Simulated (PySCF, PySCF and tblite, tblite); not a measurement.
# C3H7Cl: conformers and averaged spectra, part 4 of 4

PySCF and tblite. Atoms count from 0. The steps go on from the part before.

## 24. Boltzmann average: properties at PBE0/pcSseg-1 in acetone

Job settings and geometry (Å):

```
{"job": {"study": "conf", "smiles": "CCCCl", "search": {"seed": 1035, "n_embed": 90, "ff_keep": 14, "window": 4.0, "nmax": 5, "temps": [150, 200, 250, 298.15, 400], "t_ref": 298.15, "order": 0.002, "geom": true}, "level": {"nmr": {"xc": "PBE0", "basis": "pcSseg-1", "solvent": "acetone"}, "sp": {"xc": "PBE0", "basis": "def2-TZVP", "solvent": "acetone"}}, "kind": "conf"}, "charge": 0, "multiplicity": 1}
C      1.247041     0.322459     0.193425
C      0.102856    -0.451986    -0.438152
C     -1.273322     0.037654    -0.037798
Cl    -1.574726    -0.154746     1.720290
H      1.197934     0.262422     1.290667
H      2.220926    -0.075678    -0.126988
H      1.210518     1.387631    -0.086030
H      0.182602    -1.522969    -0.188915
H      0.159578    -0.385204    -1.539136
H     -2.065197    -0.523727    -0.551808
H     -1.402784     1.106818    -0.261520
```

Standard output:

```text
conformer  sym    E(xTB)   E(DFT)   G(298.15 K)  weight  dipole/D
    1     C1      0.076    0.000    0.000   0.6760    2.735
    2     Cs      0.000    0.085    0.436   0.3240    2.742

mean shielding (ppm) by class
class atoms           150 K      200 K      250 K   298.15 K      400 K
  0 C  0             172.23     172.22    172.213    172.209    172.204
  1 C  1            155.653    155.621      155.6    155.586    155.569
  2 C  2            131.074    131.106    131.127    131.141    131.159
  3 Cl 3            891.355    890.961    890.704    890.535    890.322
  4 H  4,5,6         30.211     30.212     30.213     30.213     30.213
  5 H  7,8           29.635     29.636     29.637     29.637     29.637
  6 H  9,10          27.655     27.659     27.662     27.663     27.665
```

It took 21 s on 1 thread of Arm Neoverse V2, shared host. This counts the runs that the step sums up.

Against the first level, at 298 K (shieldings, ppm; largest changes first):

| atoms | PBE0/pcSseg-1 | PBE0/pcSseg-1 in acetone | change |
| --- | --- | --- | --- |
| Cl3 | 869 | 891 | +22 |
| C2 | 132.4 | 131.1 | -1.2 |
| C0 | 171.5 | 172.2 | +0.7 |
| H9, H10 | 27.94 | 27.66 | -0.28 |
| C1 | 155.5 | 155.6 | +0.1 |
| H7, H8 | 29.74 | 29.64 | -0.11 |
| H4, H5, H6 | 30.23 | 30.21 | -0.01 |

Weights: from PBE0/def2-TZVP energies 1: 71 %, 2: 29 %; from PBE0/def2-TZVP in acetone energies 1: 68 %, 2: 32 % (with a dispersion term where the level has one and the same thermal terms, so they don't follow from the SCF energies alone). Times: 23 s and 21 s.

## 25. Shieldings, conformer 1: PBE0/pcSseg-1 in water

Job settings and geometry (Å):

```
{"job": {"xc": "PBE0", "basis": "pcSseg-1", "solvent": "water", "kind": "nmr", "pop": false}, "charge": 0, "multiplicity": 1}
C      1.247041     0.322459     0.193425
C      0.102856    -0.451986    -0.438152
C     -1.273322     0.037654    -0.037798
Cl    -1.574726    -0.154746     1.720290
H      1.197934     0.262422     1.290667
H      2.220926    -0.075678    -0.126988
H      1.210518     1.387631    -0.086030
H      0.182602    -1.522969    -0.188915
H      0.159578    -0.385204    -1.539136
H     -2.065197    -0.523727    -0.551808
H     -1.402784     1.106818    -0.261520
```

Standard output:

```text
coarse grid: 9224 points
cycle   1  E = -578.3611738886  dE =  1.423e-01  |g| = 2.921e-01  |ddm| = 2.675e+00
cycle   2  E = -578.3619526655  dE = -7.788e-04  |g| = 3.018e-01  |ddm| = 5.195e-01
cycle   3  E = -578.3844445496  dE = -2.249e-02  |g| = 2.587e-02  |ddm| = 2.417e-01
cycle   4  E = -578.3845834896  dE = -1.389e-04  |g| = 1.051e-02  |ddm| = 3.147e-02
cycle   5  E = -578.3846062800  dE = -2.279e-05  |g| = 2.230e-03  |ddm| = 1.007e-02
cycle   6  E = -578.3846072472  dE = -9.672e-07  |g| = 1.015e-03  |ddm| = 2.468e-03
final grid: 82976 points
cycle   7  E = -578.4076516627  dE = -2.157e-05  |g| = 7.502e-03  |ddm| = 1.744e-02
cycle   8  E = -578.4076455344  dE =  6.128e-06  |g| = 8.838e-03  |ddm| = 1.224e-02
cycle   9  E = -578.4076656272  dE = -2.009e-05  |g| = 6.803e-04  |ddm| = 6.886e-03
cycle  10  E = -578.4076657027  dE = -7.552e-08  |g| = 1.585e-04  |ddm| = 7.095e-04
cycle  11  E = -578.4076657085  dE = -5.872e-09  |g| = 3.666e-05  |ddm| = 1.450e-04
cycle  12  E = -578.4076657089  dE = -3.107e-10  |g| = 8.380e-06  |ddm| = 3.369e-05
converged SCF energy = -578.4076657089

GIAO shielding tensors (ppm)
atom      isotropic    diamagn.    paramagn.     s11        s22        s33       span
  0 C      172.473     247.189     -74.716    158.711    172.582    186.127     27.416
  1 C      156.320     246.245     -89.925    147.656    151.559    169.746     22.090
  2 C      130.308     246.740    -116.432     97.119    133.085    160.719     63.600
  3 Cl     900.792    1146.841    -246.049    734.161    875.227   1092.988    358.827
  4 H       29.899      29.303       0.596     24.739     30.684     34.273      9.534
  5 H       30.153      28.531       1.623     25.619     27.316     37.525     11.906
  6 H       30.542      29.345       1.197     26.567     27.950     37.111     10.544
  7 H       29.743      29.714       0.029     25.286     28.606     35.336     10.050
  8 H       29.474      29.592      -0.118     24.277     27.740     36.406     12.129
  9 H       27.356      28.391      -1.035     21.058     27.022     33.988     12.930
 10 H       27.759      28.915      -1.155     22.212     26.974     34.093     11.882
```

Wall time 5.2 s (1 thread of Arm Neoverse V2, shared host); peak memory 0.57 GiB.

In short: HOMO -8.44 eV, LUMO 1.10 eV; dipole 2.84 D.

## 26. Single-point energy, conformer 1: PBE0/def2-TZVP in water

The job, as its differences from that of step 25:

```diff
@@ -1,2 +1,2 @@
-{"job": {"xc": "PBE0", "basis": "pcSseg-1", "solvent": "water", "kind": "nmr", "pop": false}, "charge": 0, "multiplicity": 1}
+{"job": {"xc": "PBE0", "basis": "def2-TZVP", "solvent": "water", "kind": "sp"}, "charge": 0, "multiplicity": 1}
 C      1.247041     0.322459     0.193425
```

Standard output:

```text
coarse grid: 9224 points
cycle   1  E = -578.4815356252  dE =  1.319e-01  |g| = 3.070e-01  |ddm| = 2.181e+00
cycle   2  E = -578.4816973896  dE = -1.618e-04  |g| = 3.176e-01  |ddm| = 5.275e-01
cycle   3  E = -578.5064142624  dE = -2.472e-02  |g| = 2.742e-02  |ddm| = 2.403e-01
cycle   4  E = -578.5065639513  dE = -1.497e-04  |g| = 1.215e-02  |ddm| = 3.289e-02
cycle   5  E = -578.5065945086  dE = -3.056e-05  |g| = 1.996e-03  |ddm| = 1.116e-02
cycle   6  E = -578.5065951401  dE = -6.316e-07  |g| = 9.393e-04  |ddm| = 1.934e-03
final grid: 82976 points
cycle   7  E = -578.4993727261  dE = -4.285e-05  |g| = 7.299e-03  |ddm| = 3.962e-02
cycle   8  E = -578.4993672210  dE =  5.505e-06  |g| = 8.493e-03  |ddm| = 1.056e-02
cycle   9  E = -578.4993853391  dE = -1.812e-05  |g| = 8.105e-04  |ddm| = 5.948e-03
cycle  10  E = -578.4993854609  dE = -1.217e-07  |g| = 1.698e-04  |ddm| = 7.193e-04
cycle  11  E = -578.4993854668  dE = -5.970e-09  |g| = 5.910e-05  |ddm| = 1.566e-04
cycle  12  E = -578.4993854676  dE = -8.134e-10  |g| = 9.110e-06  |ddm| = 4.418e-05
converged SCF energy = -578.4993854676
```

It took 4.9 s on 1 thread of Arm Neoverse V2, shared host; peak memory 0.74 GiB.

Key values: HOMO -8.37 eV, LUMO 1.03 eV; dipole 2.78 D.

## 27. Shieldings, conformer 2: PBE0/pcSseg-1 in water

Job settings and geometry (Å):

```
{"job": {"xc": "PBE0", "basis": "pcSseg-1", "solvent": "water", "kind": "nmr", "pop": false}, "charge": 0, "multiplicity": 1}
C     -1.268559     0.356040    -0.255260
C     -0.064139    -0.056502     0.577364
C      1.169504    -0.265037    -0.275365
Cl     2.584938    -0.740812     0.710099
H     -1.084989     1.301600    -0.790443
H     -1.521323    -0.408057    -1.007878
H     -2.155238     0.501696     0.379343
H     -0.276206    -0.988206     1.126958
H      0.157802     0.708360     1.339407
H      1.448179     0.654134    -0.811140
H      1.015454    -1.060548    -1.019048
```

Standard output:

```text
coarse grid: 9224 points
cycle   1  E = -578.3616661849  dE =  1.404e-01  |g| = 2.859e-01  |ddm| = 2.685e+00
cycle   2  E = -578.3628588446  dE = -1.193e-03  |g| = 2.926e-01  |ddm| = 5.061e-01
cycle   3  E = -578.3838648777  dE = -2.101e-02  |g| = 2.642e-02  |ddm| = 2.320e-01
cycle   4  E = -578.3840094811  dE = -1.446e-04  |g| = 1.162e-02  |ddm| = 3.470e-02
cycle   5  E = -578.3840375921  dE = -2.811e-05  |g| = 1.733e-03  |ddm| = 1.104e-02
cycle   6  E = -578.3840380829  dE = -4.908e-07  |g| = 1.035e-03  |ddm| = 2.265e-03
final grid: 82976 points
cycle   7  E = -578.4074293244  dE = -2.093e-05  |g| = 7.549e-03  |ddm| = 1.787e-02
cycle   8  E = -578.4074234725  dE =  5.852e-06  |g| = 8.795e-03  |ddm| = 1.252e-02
cycle   9  E = -578.4074434555  dE = -1.998e-05  |g| = 7.364e-04  |ddm| = 7.008e-03
cycle  10  E = -578.4074435472  dE = -9.164e-08  |g| = 1.472e-04  |ddm| = 7.927e-04
cycle  11  E = -578.4074435521  dE = -4.884e-09  |g| = 3.953e-05  |ddm| = 1.311e-04
cycle  12  E = -578.4074435524  dE = -3.661e-10  |g| = 8.841e-06  |ddm| = 3.747e-05
converged SCF energy = -578.4074435524

GIAO shielding tensors (ppm)
atom      isotropic    diamagn.    paramagn.     s11        s22        s33       span
  0 C      171.801     246.747     -74.946    162.514    165.153    187.735     25.221
  1 C      154.070     246.745     -92.675    134.302    153.973    173.935     39.634
  2 C      132.609     246.523    -113.914     98.370    130.449    169.007     70.637
  3 Cl     873.245    1145.861    -272.616    704.872    816.526   1098.337    393.465
  4 H       30.364      29.373       0.991     26.058     28.436     36.598     10.541
  5 H       30.366      29.373       0.994     26.060     28.434     36.604     10.543
  6 H       29.998      28.421       1.576     25.489     27.224     37.280     11.790
  7 H       29.673      29.926      -0.253     24.913     30.068     34.039      9.127
  8 H       29.683      29.931      -0.248     24.910     30.103     34.037      9.127
  9 H       27.827      28.965      -1.138     21.919     28.341     33.222     11.303
 10 H       27.822      28.953      -1.132     21.927     28.323     33.215     11.289
```

It took 5.2 s on 1 thread of Arm Neoverse V2, shared host; peak memory 0.57 GiB.

In short: HOMO -8.48 eV, LUMO 0.96 eV; dipole 2.86 D.

## 28. Single-point energy, conformer 2: PBE0/def2-TZVP in water

The job, as its differences from that of step 27:

```diff
@@ -1,2 +1,2 @@
-{"job": {"xc": "PBE0", "basis": "pcSseg-1", "solvent": "water", "kind": "nmr", "pop": false}, "charge": 0, "multiplicity": 1}
+{"job": {"xc": "PBE0", "basis": "def2-TZVP", "solvent": "water", "kind": "sp"}, "charge": 0, "multiplicity": 1}
 C     -1.268559     0.356040    -0.255260
```

Standard output:

```text
coarse grid: 9224 points
cycle   1  E = -578.4825927315  dE =  1.295e-01  |g| = 2.999e-01  |ddm| = 2.173e+00
cycle   2  E = -578.4835154755  dE = -9.227e-04  |g| = 3.054e-01  |ddm| = 5.193e-01
cycle   3  E = -578.5062147095  dE = -2.270e-02  |g| = 2.847e-02  |ddm| = 2.259e-01
cycle   4  E = -578.5063728889  dE = -1.582e-04  |g| = 1.411e-02  |ddm| = 4.019e-02
cycle   5  E = -578.5064147020  dE = -4.181e-05  |g| = 1.657e-03  |ddm| = 1.362e-02
cycle   6  E = -578.5064150885  dE = -3.865e-07  |g| = 9.007e-04  |ddm| = 1.815e-03
final grid: 82976 points
cycle   7  E = -578.4995064480  dE = -3.960e-05  |g| = 7.329e-03  |ddm| = 3.741e-02
cycle   8  E = -578.4995013819  dE =  5.066e-06  |g| = 8.400e-03  |ddm| = 1.047e-02
cycle   9  E = -578.4995191800  dE = -1.780e-05  |g| = 8.481e-04  |ddm| = 5.709e-03
cycle  10  E = -578.4995193166  dE = -1.366e-07  |g| = 1.600e-04  |ddm| = 8.380e-04
cycle  11  E = -578.4995193217  dE = -5.113e-09  |g| = 5.565e-05  |ddm| = 1.447e-04
cycle  12  E = -578.4995193224  dE = -7.078e-10  |g| = 1.110e-05  |ddm| = 4.536e-05
converged SCF energy = -578.4995193224
```

Run time: 4.9 s. Hardware: 1 thread of Arm Neoverse V2, shared host; peak memory 0.73 GiB.

This run: HOMO -8.42 eV, LUMO 0.87 eV; dipole 2.78 D.

## 29. Boltzmann average: properties at PBE0/pcSseg-1 in water

Job settings and geometry (Å):

```
{"job": {"study": "conf", "smiles": "CCCCl", "search": {"seed": 1035, "n_embed": 90, "ff_keep": 14, "window": 4.0, "nmax": 5, "temps": [150, 200, 250, 298.15, 400], "t_ref": 298.15, "order": 0.002, "geom": true}, "level": {"nmr": {"xc": "PBE0", "basis": "pcSseg-1", "solvent": "water"}, "sp": {"xc": "PBE0", "basis": "def2-TZVP", "solvent": "water"}}, "kind": "conf"}, "charge": 0, "multiplicity": 1}
C      1.247041     0.322459     0.193425
C      0.102856    -0.451986    -0.438152
C     -1.273322     0.037654    -0.037798
Cl    -1.574726    -0.154746     1.720290
H      1.197934     0.262422     1.290667
H      2.220926    -0.075678    -0.126988
H      1.210518     1.387631    -0.086030
H      0.182602    -1.522969    -0.188915
H      0.159578    -0.385204    -1.539136
H     -2.065197    -0.523727    -0.551808
H     -1.402784     1.106818    -0.261520
```

Standard output:

```text
conformer  sym    E(xTB)   E(DFT)   G(298.15 K)  weight  dipole/D
    1     C1      0.076    0.000    0.000   0.6764    2.782
    2     Cs      0.000    0.085    0.437   0.3236    2.779

mean shielding (ppm) by class
class atoms           150 K      200 K      250 K   298.15 K      400 K
  0 C  0            172.276    172.266     172.26    172.255     172.25
  1 C  1             155.66    155.627    155.606    155.592    155.574
  2 C  2            130.983    131.016    131.038    131.052     131.07
  3 Cl 3            892.709    892.309    892.048    891.876     891.66
  4 H  4,5,6         30.211     30.212     30.212     30.213     30.213
  5 H  7,8           29.629      29.63     29.631     29.631     29.632
  6 H  9,10          27.636      27.64     27.642     27.644     27.646
```

It took 20 s on 1 thread of Arm Neoverse V2, shared host. This counts the runs that the step sums up.

Against the first level, at 298 K (shieldings, ppm; largest changes first):

| atoms | PBE0/pcSseg-1 | PBE0/pcSseg-1 in water | change |
| --- | --- | --- | --- |
| Cl3 | 869 | 892 | +23 |
| C2 | 132.4 | 131.1 | -1.3 |
| C0 | 171.5 | 172.3 | +0.7 |
| H9, H10 | 27.94 | 27.64 | -0.30 |
| C1 | 155.5 | 155.6 | +0.1 |
| H7, H8 | 29.74 | 29.63 | -0.11 |
| H4, H5, H6 | 30.23 | 30.21 | -0.01 |

Weights: from PBE0/def2-TZVP energies 1: 71 %, 2: 29 %; from PBE0/def2-TZVP in water energies 1: 68 %, 2: 32 % (with a dispersion term where the level has one and the same thermal terms, so they don't follow from the SCF energies alone). Times: 23 s and 20 s.

## 30. Outcome

The summary covers parts 1 to 4.

```
                           quantity                                                value
                         conformers  2; the first in weight is no. 1 (C1), 71 % at 298 K
            root-mean-square dipole                                               2.08 D
averaged ¹³C shifts (PBE0/pcSseg-1)                                 52.0, 29.0, 12.9 ppm
 averaged ¹H shifts (PBE0/pcSseg-1)                                 3.32, 1.52, 1.04 ppm
```

In words: Conformer 1 leads with 71 % at 298 K, and its share goes from 77 % at 150 K to 69 % at 400 K. xTB puts no. 2 lowest, DFT no. 1. Among conformers over 5 %, H9, H10 differ by 0.26 ppm, while the average moves by 0.02 ppm from 150 to 400 K. Going from PBE0/pcSseg-1 to PBE0/pcSseg-1 in cyclohexane moves Cl3 most, by 9 ppm of raw shielding; the energies behind both averages, dispersion terms included where typed, rank the same conformer first. Going from PBE0/pcSseg-1 to PBE0/pcSseg-1 in chloroform moves Cl3 most, by 17 ppm of raw shielding; the energies behind both averages, dispersion terms included where typed, rank the same conformer first. Between PBE0/pcSseg-1 and PBE0/pcSseg-1 in acetone, Cl3 changes most, by 22 ppm of raw shielding; the energies behind both averages, dispersion terms included where typed, rank the same conformer first. Going from PBE0/pcSseg-1 to PBE0/pcSseg-1 in water moves Cl3 most, by 23 ppm of raw shielding; the energies behind both averages, dispersion terms included where typed, rank the same conformer first.
